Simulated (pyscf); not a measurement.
Optimised with ωB97X-D3(BJ)/def2-SVP in PySCF.

Question: Estimate the classical barrier height and the reaction energy of H₃C–Cr(=O)(=O)–OH (SMILES [CH3][Cr](=[O])(=[O])[OH]) → O=Cr(=O)=O (SMILES [O]=[Cr](=[O])=[O]) + CH₄ (SMILES C) at ωB97M-D3(BJ)/def2-TZVP. The step runs on the singlet surface, breaks C–Cr, H–O and forms C–H; take the reactant's lowest minimum found as zero.

Answer: ΔE‡ = 190.2 kJ/mol, ΔE = +181.1 kJ/mol. Zero-point energy shifts the barrier by -10.6 kJ/mol. It is an elimination, with an imaginary mode of 1469i cm⁻¹. On the product side the descent ends in an adduct with a C–Cr contact, 81.2 kJ/mol under the separated species and 85.5 kJ/mol under the saddle at ωB97X-D3(BJ)/def2-TZVP. What is counted as broken (C–Cr) persists as a longer contact in the product adduct; parting that adduct is a step of its own. At the saddle there is also a short Cr–H contact that neither side keeps. One saddle was located; it need not be the lowest between these sides.
